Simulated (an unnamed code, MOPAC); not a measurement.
Size of the dipole moment: 7 cases among chlorinated organics, in D, species as SMILES. Terms: LANL2DZ with its own core potentials from Na on; spin-orbit terms left out; non-relativistic; no dispersion term unless named. First-principles rows: single points at B3LYP-D3(BJ) geometries (unnamed code). Semi-empirical rows: dipoles at the shared geometry.

Measured values: NIST CCCBDB, as tabulated in the package chemicals; dipoles are vibrational averages and may belong to another conformer or a mix. 

```
species                      atoms  measured  error of PM3 (MOPAC)  error of MNDO (MOPAC)  error of B3LYP/LANL2DZ (unnamed code)
---------------------------  -----  --------  --------------------  ---------------------  -------------------------------
ClC (CH3Cl) [chloromethane]      5      1.87                 -0.40                   0.10                             0.45
C(Cl)(Cl)Cl                      5      1.01                 -0.12                   0.28                             0.40
ClCCl                            5      1.60                 -0.30                   0.22                             0.49
Cl/C=C\Cl                        6      1.90                 -0.72                   0.07                             0.45
C=CCl                            6      1.45                 -0.40                   0.18                             0.32
CCCl                             8      2.05                 -0.40                   0.07                             0.38
C(C)CCl [1-chloropropane]       11      2.05                 -0.41                   0.10                             0.47
```

```tsv
level	cases	mean signed error	mean absolute error	median absolute error	largest absolute error
PM3 (MOPAC)	7	-0.393	0.393	0.400	0.72
MNDO (MOPAC)	7	0.146	0.146	0.100	0.28
B3LYP/LANL2DZ (unnamed code)	7	0.423	0.423	0.450	0.49
```

PM3 lies above in 0 of 7 cases and within 0.1 D in 0; mean signed error -0.393 D, mean absolute 0.393 D (0.388 over the 5 cases of up to 6 atoms, 0.405 over the larger). These figures hold for the species listed.

How the rows were picked: cases drawn at random among the computed members of the class that have a tabulated value. The batch they came from held 7 cases of this property in the class: 7 with a tabulated value, 0 with clean coupled cluster alone, 0 with neither, which enter no statistics. The levels are drawn from those run on every case listed, the commonest habits more often. No case is left out for the size of its miss. Left out are saddle points of the reference geometry, anions that the best level run finds unbound, excited spin states, species near biochemistry, 298 K rows of species without real B3LYP wavenumbers, cases with under five habitual levels, runs that failed or that the program found above a lower state of the same kind, table entries that another table contradicts, and a share of species set aside by lot.
